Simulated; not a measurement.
`CC1(Cl)C=C1` + H₂O → `CC1(O)C=C1` + HCl at 500 K and 1 bar (formal hydrolysis of a C–Cl bond).

Gas-phase electronic energies from the program, PBE0-D4/def2-TZVP geometries. CCSD(T)/CBS is the MP2 limit (def2-TZVPP, def2-QZVPP) plus CCSD(T) − MP2 in def2-TZVPP, frozen cores. This one scheme is used for every species. One conformer a species, not always the lowest.

```json
{"species": "`CC1(Cl)C=C1`", "CCSD(T)/CBS energy (Eh)": "-614.90916", "H − E (kJ/mol)": "236.6", "S (J/(mol·K))": "364.5"}
{"species": "H₂O", "CCSD(T)/CBS energy (Eh)": "-76.37941", "H − E (kJ/mol)": "73.2", "S (J/(mol·K))": "206.3"}
{"species": "`CC1(O)C=C1`", "CCSD(T)/CBS energy (Eh)": "-230.89931", "H − E (kJ/mol)": "273.5", "S (J/(mol·K))": "361.0"}
{"species": "HCl", "CCSD(T)/CBS energy (Eh)": "-460.38127", "H − E (kJ/mol)": "32.5", "S (J/(mol·K))": "201.9"}
```

H − E and S are ideal-gas, rigid-rotor, harmonic terms from PBE0-D4/def2-TZVP, for one conformer and one mirror image of each species. 1 Eh = 2625.50 kJ/mol, R = 8.31446 J/(mol·K).

Task: By hand: ΔE, ΔH, ΔS and ΔG.

Result: ΔE = (-230.89931) + (-460.38127) − (-614.90916) − (-76.37941) = 0.00799 Eh = 21.0 kJ/mol. Δ(H − E) = 273.5 + 32.5 − 236.6 − 73.2 = -3.8, so ΔH = 17.2 kJ/mol. ΔS = 361.0 + 201.9 − 364.5 − 206.3 = -7.9 J/(mol·K). ΔG = 17.2 − 500 × (-7.9)/1000 = 21.1 kJ/mol.

Task: By hand: the equilibrium constant, and the temperature at which ΔG would vanish if ΔH and ΔS stayed fixed.

Result: log₁₀ K = −ΔG/(RT ln 10) = -2.2. ΔH and −TΔS have one sign here, so there is no such temperature.

The number of gas molecules stays the same, so ΔS is small and ΔH decides. A doubt of 5 kJ/mol in ΔE shifts log₁₀ K by 0.5 here. Other conformers and mirror images would add mixing entropy, several J/(mol·K) or more a flexible species. These are equilibria of isolated gas molecules and say nothing of rates. Largest T1 diagnostic: 0.011 (customary marks: 0.02 for closed shells, 0.045 for open ones).

ΔS is within the doubt of such terms, so its sign, and with it that verdict, could turn.

Wall times of runs on species here (2 to 11 atoms): PBE0-D4/def2-TZVPP single point (4 runs), 0.2 to 3 s each on 2 to 4 threads; CCSD(T)/def2-QZVPP single point (2 runs), 0.95 to 1.4 s each on 2 threads; PBE0-D4/def2-TZVP relaxation (4 runs), 0.65 to 21 s each on 2 to 4 threads; MP2/def2-QZVPP single point (2 runs), 18 to 25 s each on 4 threads; CCSD(T)/def2-TZVPP single point (4 runs), 0.25 s to 1.7 min each on 2 to 4 threads; PBE0-D4/def2-TZVP vibrational analysis (4 runs), 0.8 s to 2.4 min each on 2 to 4 threads. They ran on Arm Neoverse V2 or virtual AMD Turin (where recorded). Some hosts were shared with other jobs. The program was a development build.
